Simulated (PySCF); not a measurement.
The dipole of `C=C/C=C\C` from its density and from atomic charges.

Coordinates (PBE0-D3(BJ)/def2-SVP, Å) and charges (e) from the PBE0/pcSseg-1 density (PySCF):

```tsv
atom	x	y	z	Mulliken	IAO	Hirshfeld	ESP-fitted
C1	2.256	-0.760	-0.744	-0.1662	-0.3100	-0.1007	-0.5661
C2	1.030	-0.559	-0.239	-0.1962	-0.1346	-0.0486	+0.1261
C3	0.261	0.657	-0.438	-0.1258	-0.1606	-0.0607	-0.3914
C4	-0.970	0.920	0.039	-0.2227	-0.1325	-0.0358	+0.0096
C5	-1.828	0.033	0.877	-0.2310	-0.4176	-0.1130	-0.2827
H6	2.753	0.005	-1.350	+0.1165	+0.1416	+0.0436	+0.2261
H7	2.802	-1.691	-0.570	+0.1194	+0.1497	+0.0460	+0.1949
H8	0.575	-1.354	0.362	+0.1137	+0.1383	+0.0441	+0.1162
H9	0.748	1.431	-1.043	+0.0989	+0.1411	+0.0430	+0.1811
H10	-1.404	1.896	-0.210	+0.1062	+0.1422	+0.0432	+0.0920
H11	-2.071	0.519	1.837	+0.1320	+0.1514	+0.0472	+0.0995
H12	-1.361	-0.936	1.099	+0.1235	+0.1397	+0.0440	+0.0957
H13	-2.792	-0.163	0.378	+0.1318	+0.1514	+0.0472	+0.0990
```

**Question.** What dipole does each set of charges give (1 e·Å = 4.803 D), and what does the density give?

**Answer.** The full density gives (-0.53, -0.01, 0.27) D, 0.59 D in size; dipole vectors point from the negative to the positive end.

```csv
scheme,μx,μy,μz,size (D),share of the full size (%),angle to the full dipole (°)
Mulliken,-0.65,-0.67,0.64,1.13,190,39
IAO,-0.58,0.12,0.23,0.63,106,13
Hirshfeld,-0.46,0.04,0.20,0.50,85,6
ESP-fitted,-0.54,-0.02,0.28,0.61,103,1
```

**Question.** Which set comes closest?

**Answer.** Length of the difference vector: ESP-fitted 0.02 D, Hirshfeld 0.11 D, IAO 0.14 D, Mulliken 0.77 D. Closest: ESP-fitted. The schemes that divide the density aren't constrained to reproduce the dipole.

**Question.** What is left for the Hirshfeld atoms' own dipoles?

**Answer.** The shares of the density sum to the whole, so what Σ q r misses lies in dipoles about the nuclei. The atomic dipoles sum to (-0.53, -0.01, 0.27) − (-0.46, 0.04, 0.20) = (-0.07, -0.05, 0.07) D, 0.11 D in size.

**Question.** With the origin at the mean of the coordinates, (0.000, 0.000, 0.000) Å, which are the largest single terms, by size, of the Mulliken dipole along the direction of the full one?

**Answer.** C5 -2.25, C1 +1.87, H6 -1.72, H11 +1.69, H13 +1.69 D; all 13 atoms together +0.88 D. The single terms depend on the origin, their sum doesn't.

**Question.** Give the size of the full dipole in other units.

**Answer.** 0.59 D = 0.234 au = 0.124 e·Å = 1.98 × 10⁻³⁰ C·m.

One conformer (not necessarily the lowest) at the PBE0-D3(BJ)/def2-SVP geometry, without solvent, vibrations or thermal averaging.

The run behind these numbers computed NMR shieldings as well. Time: 6.5 s. Hardware: an Arm Neoverse V2 with one thread, no GPU, shared host.

Shape of the structure used: `[CH2:1]=[CH:2]/[CH:3]=[CH:4]\[CH3:5]`: C1–C2–C3–C4 180°.
